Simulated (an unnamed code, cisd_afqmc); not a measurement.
Species: CH$_{3}$F, charge 0, singlet. CH3F (fluoromethane, SMILES CF).
B3LYP-D3(BJ)/def2-TZVP minimum from the unnamed code:
```xyz
5

C     -0.6251     0.0987     0.0634
F      0.7404    -0.1169    -0.0750
H     -0.8995    -0.0428     1.1096
H     -0.8540     1.1182    -0.2499
H     -1.1596    -0.6155    -0.5645
```
Charge 0, spin multiplicity 1.

Atomisation energy term by term, kcal/mol (programs: unnamed code, cisd_afqmc). Open shells are spin-unrestricted; no spin-orbit coupling. Cores are frozen in correlated methods. Rows without X2C or -DK are non-relativistic. The Monte Carlo rows (phaseless AFQMC, CISD trial, step 0.005/hartree) carry one-sigma bars that omit the constraint's bias. Outlying blocks are dropped, and bars are widened where a walk drifts. Over all cases where full CI ran beside it in this data, AFQMC minus full CI had a median of +0.1 mEh and passed +0.4 mEh in a tenth of the cases. CBS(X,Y): correlation extrapolated as X^-3, Hartree-Fock from the larger set (Q,5: extrapolated as (X+1)exp(-9√X)). A bracket is a step between two methods taken in the basis named. 'core' is core correlation in cc-pwCVTZ, 'X2C' scalar relativity in cc-pVTZ-DK, both at CCSD(T). Where a partner has so few electrons that a lower coupled-cluster level is exact, that level stands in.

| term | basis | kcal/mol |
|---|---|---|
| Hartree-Fock | CBS(cc-pVQZ,cc-pV5Z) | 313.35 |
| CCSD correlation | CBS(cc-pVQZ,cc-pV5Z) | 103.19 |
| (T) | CBS(cc-pVQZ,cc-pV5Z) | 5.50 |
| CCSDT(Q) - CCSD(T) | cc-pVTZ | 0.01 |
| CCSDTQ - CCSDT(Q) | cc-pVDZ | -0.03 |
| core correlation | cc-pwCVTZ | 1.15 |
| scalar relativity | X2C, cc-pVTZ-DK | -0.38 |
| minus zero-point energy | B3LYP-D3(BJ)/def2-TZVP, harmonic | -24.54 |
| sum: D0 |  | 398.2 |

The step beyond CCSD(T) by other levels: CCSDTQ in cc-pVDZ 0.30; AFQMC/CISD in cc-pVDZ 0.30 ± 0.16; CCSDT(Q) in cc-pVDZ 0.32; AFQMC/CISD in cc-pVTZ 0.22 ± 0.20 kcal/mol.
